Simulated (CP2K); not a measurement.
# C2Cl4 (SMILES ClC(Cl)=C(Cl)Cl) at RM1

What is the energy difference between two shapes of C2Cl4 at RM1? 

The calculation is run with CP2K 2026.2.

2 further runs of the same task are left out: 1 that didn't finish, 1 set aside as unsound or not needed.

**1. The structure to begin with**

C2Cl4: 6 atoms, total charge 0, spin state singlet. As SMILES, `ClC(Cl)=C(Cl)Cl`. Geometry: relaxed at GFN2-xTB.

Bond lengths: Cl1–C2 1.712 Å, C2–Cl3 1.712 Å, C2–C4 1.338 Å, C4–Cl5 1.712 Å, C4–Cl6 1.713 Å. Angles: Cl1–C2–Cl3 116.0°, Cl1–C2–C4 122.0°, Cl3–C2–C4 122.0°, C2–C4–Cl5 122.0°, C2–C4–Cl6 121.9°, Cl5–C4–Cl6 116.0°.

**2. Energy and gradient at RM1**

File calc.inp:

```
&FORCE_EVAL
   METHOD QUICKSTEP
   &DFT
      CHARGE 0
      MULTIPLICITY 1
      &QS
         METHOD RM1
         EPS_DEFAULT 1.0E-10
         &SE
            &COULOMB
               CUTOFF [angstrom] 50
               RC_RANGE [angstrom] 0
            &END COULOMB
            &EXCHANGE
               CUTOFF [angstrom] 50
               RC_RANGE [angstrom] 0
            &END EXCHANGE
         &END SE
      &END QS
      &POISSON
         PERIODIC NONE
         POISSON_SOLVER ANALYTIC
      &END POISSON
      &SCF
         SCF_GUESS ATOMIC
         EPS_SCF 1.0E-07
         MAX_SCF 80
         ADDED_MOS 2
         &DIAGONALIZATION
            ALGORITHM STANDARD
         &END DIAGONALIZATION
         &MIXING
            METHOD DIRECT_P_MIXING
            ALPHA 0.4
         &END MIXING
      &END SCF
      &PRINT
         &MOMENTS
            PERIODIC F
            REFERENCE COM
            MAX_MOMENT 1
         &END MOMENTS
         &MO ON
            ENERGIES T
            OCCUPATION_NUMBERS T
            NDIGITS 6
            &EACH
               QS_SCF 0
            &END EACH
            ADD_LAST NUMERIC
         &END MO
         &HIRSHFELD OFF
         &END HIRSHFELD
      &END PRINT
   &END DFT
   &SUBSYS
      &CELL
         ABC [angstrom] 16.1 16 12.5
         PERIODIC NONE
      &END CELL
      &COORD
         Cl    -0.703330    -2.024400     0.026040
         C     -0.587040    -0.316420     0.055860
         Cl    -2.062670     0.533500     0.232310
         C      0.587350     0.315980    -0.055350
         Cl     2.062820    -0.533130    -0.232300
         Cl     0.702870     2.024460    -0.026560
      &END COORD
      &TOPOLOGY
         &CENTER_COORDINATES
         &END CENTER_COORDINATES
      &END TOPOLOGY
   &END SUBSYS
   &PRINT
      &FORCES ON
      &END FORCES
   &END PRINT
&END FORCE_EVAL

&GLOBAL
   PROJECT calc
   RUN_TYPE ENERGY_FORCE
   PRINT_LEVEL MEDIUM
&END GLOBAL
```

Run with:

```
$ OMP_NUM_THREADS=1 cp2k.psmp -i calc.inp > calc.out 2>&1
```

What it wrote, cut to the lines that bear on the results:

```text
CP2K| version string:                                       CP2K version 2026.2
[...]
 GLOBAL| Method name                                                        CP2K
[...]
 GLOBAL| Run type                                                   ENERGY_FORCE
[...]
                             - Atoms:                                          6
[...]
                             - Spherical basis functions:                     24
[...]
 Number of electrons:                                                         36
[...]
     1 P_Mix/Diag. 0.40E+00    0.0     0.94852338       -60.9778965964 -6.10E+01
[...]
    18 DIIS/Diag.  0.56E-07    0.0     0.00000007       -65.6222393131 -6.39E-13
  *** SCF run converged in    18 steps ***
  Core-core repulsion energy [eV]:                           2745.97137869273365
  Core Hamiltonian energy [eV]:                             -2884.69885735341586
  Two-electron integral energy [eV]:                        -3293.88892962706268
  Electronic energy [eV]:                                   -4531.64332216694675
  Total energy [eV]:                                        -1785.67194347421355
  Atomic reference energy [eV]:                              1785.46454736186888
  Heat of formation [kcal/mol]:                                -4.78266834780611
[...]
 SE_DIPOLE| Moment [Debye]         -0.00203975       0.00348276       0.00025134
 SE_DIPOLE| Derivative [a.u.]       0.00000000       0.00000000       0.00000000
 ENERGY| Total FORCE_EVAL ( QS ) energy [hartree]            -65.622239313050386
 FORCES| Atomic forces [hartree/bohr]
 FORCES|   Atom     x               y               z               |f|
 FORCES|      1 -3.20749704E-04  1.62398659E-02  4.84452813E-04   1.62502560E-02
 FORCES|      2  1.92359545E-04  4.89329827E-05 -2.43479729E-04   3.14132153E-04
 FORCES|      3  1.32872854E-02 -9.27972571E-03 -1.58328855E-03   1.62841047E-02
 FORCES|      4 -2.79015522E-04  7.82249180E-05  1.89114202E-04   3.46024538E-04
 FORCES|      5 -1.32110043E-02  9.22666150E-03  1.59937616E-03   1.61932060E-02
 FORCES|      6  3.31124550E-04 -1.63139596E-02 -4.46174890E-04   1.63234186E-02
 FORCES| Sum     4.44089210E-16 -1.49880108E-15 -1.19695920E-16
 FORCES| Total atomic force                                       1.56778411E-15
[...]
```

Run time: 0.28 s. Hardware: 1 thread of Arm Neoverse V1, shared host.

**3. The distorted shape, same level**

File qs.inp:

```
&GLOBAL
    PROJECT qs
    RUN_TYPE ENERGY_FORCE
    PRINT_LEVEL MEDIUM
&END GLOBAL

&FORCE_EVAL
    METHOD QS
    &DFT
        &QS
            METHOD RM1
            EPS_DEFAULT 1.0E-10
            &SE
                &COULOMB
                    CUTOFF [angstrom] 50
                    RC_RANGE [angstrom] 0
                &END COULOMB
                &EXCHANGE
                    CUTOFF [angstrom] 50
                    RC_RANGE [angstrom] 0
                &END EXCHANGE
            &END SE
        &END QS
        &POISSON
            PERIODIC NONE
            POISSON_SOLVER ANALYTIC
        &END POISSON
        &SCF
            SCF_GUESS ATOMIC
            EPS_SCF 1.0E-07
            MAX_SCF 80
            ADDED_MOS 2
            &DIAGONALIZATION
                ALGORITHM STANDARD
            &END DIAGONALIZATION
            &MIXING
                METHOD DIRECT_P_MIXING
                ALPHA 0.4
            &END MIXING
        &END SCF
        &PRINT
            &MOMENTS
                PERIODIC F
                REFERENCE COM
                MAX_MOMENT 1
            &END MOMENTS
            &MO ON
                ENERGIES T
                OCCUPATION_NUMBERS T
                NDIGITS 6
                &EACH
                    QS_SCF 0
                &END EACH
                ADD_LAST NUMERIC
            &END MO
            &HIRSHFELD OFF
            &END HIRSHFELD
        &END PRINT
    &END DFT
    &SUBSYS
        &CELL
            ABC 16 16 12.4
            PERIODIC NONE
        &END CELL
        &COORD
            Cl    -0.798168    -2.003829    -0.047901
            C     -0.585454    -0.356641     0.043131
            Cl    -2.024100     0.493815     0.270119
            C      0.622243     0.277631    -0.041005
            Cl     1.984805    -0.490793    -0.173437
            Cl     0.677685     2.021036    -0.057379
        &END COORD
        &TOPOLOGY
            &CENTER_COORDINATES
            &END CENTER_COORDINATES
        &END TOPOLOGY
    &END SUBSYS
    &PRINT
        &FORCES ON
        &END FORCES
    &END PRINT
&END FORCE_EVAL
```

Run with:

```
$ OMP_NUM_THREADS=1 cp2k.psmp qs.inp > qs.out
```

What it wrote, cut to the lines that bear on the results:

```text
CP2K| version string:                                       CP2K version 2026.2
[...]
 GLOBAL| Method name                                                        CP2K
[...]
 GLOBAL| Run type                                                   ENERGY_FORCE
[...]
                             - Atoms:                                          6
[...]
                             - Spherical basis functions:                     24
[...]
 Number of electrons:                                                         36
[...]
     1 P_Mix/Diag. 0.40E+00    0.0     0.93988852       -60.9241500830 -6.09E+01
[...]
    20 DIIS/Diag.  0.65E-07    0.0     0.00000005       -65.6193234155 -4.26E-14
  *** SCF run converged in    20 steps ***
  Core-core repulsion energy [eV]:                           2784.77148043072111
  Core Hamiltonian energy [eV]:                             -2883.11128390024714
  Two-electron integral energy [eV]:                        -3374.50558879201253
  Electronic energy [eV]:                                   -4570.36407829625296
  Total energy [eV]:                                        -1785.59259786553230
  Atomic reference energy [eV]:                              1785.46454736186888
  Heat of formation [kcal/mol]:                                -2.95291499858701
[...]
 SE_DIPOLE| Moment [Debye]         -0.53621137       0.68380130       0.05700954
 SE_DIPOLE| Derivative [a.u.]       0.00000000       0.00000000       0.00000000
 ENERGY| Total FORCE_EVAL ( QS ) energy [hartree]            -65.619323415457700
 FORCES| Atomic forces [hartree/bohr]
 FORCES|   Atom     x               y               z               |f|
 FORCES|      1  4.79101331E-03  1.57563464E-03  3.95188131E-04   5.05891359E-03
 FORCES|      2  1.97978464E-02  2.46033480E-02  4.74379451E-04   3.15832945E-02
 FORCES|      3  5.53866190E-03 -9.85414442E-04 -1.67728805E-03   5.87035880E-03
 FORCES|      4 -5.96687982E-02  6.57918259E-03  2.07705025E-03   6.00663405E-02
 FORCES|      5  3.11044230E-02 -1.36266531E-02 -3.03854862E-03   3.40940403E-02
 FORCES|      6 -1.56314646E-03 -1.81460976E-02  1.76921884E-03   1.82990279E-02
 FORCES| Sum     3.33066907E-16 -2.22044605E-16 -6.93889390E-17
 FORCES| Total atomic force                                       4.06266164E-16
[...]
```

Run time: 0.28 s. Hardware: 1 thread of Arm Neoverse V1, shared host.

**4. Summary of results**

Level: RM1.

| quantity | value |
| --- | --- |
| first shape: total energy | -65.62224 Eh |
| first shape: dipole moment | 0.00 D |
| first shape: HOMO energy | -10.13 eV |
| first shape: LUMO energy | -0.88 eV |
| first shape: HOMO–LUMO gap | 9.25 eV |
| first shape: heat of formation at this unrelaxed shape | -4.8 kcal/mol |
| first shape: largest force on an atom | 0.839 eV/Å |
| distorted shape: total energy | -65.61932 Eh |
| distorted shape: dipole moment | 0.87 D |
| distorted shape: HOMO energy | -9.79 eV |
| distorted shape: LUMO energy | -0.78 eV |
| distorted shape: HOMO–LUMO gap | 9.01 eV |
| distorted shape: heat of formation at this unrelaxed shape | -3.0 kcal/mol |
| distorted shape: largest force on an atom | 3.089 eV/Å |
| energy change with the atoms displaced | 0.079 eV |

In words: With the atoms displaced the energy rises by 0.08 eV (1.8 kcal/mol). The first shape isn't relaxed at this level, so the change isn't measured from a minimum. The largest force (first shape) is 0.84 eV/Å: the shape isn't a stationary point for this species at this level.
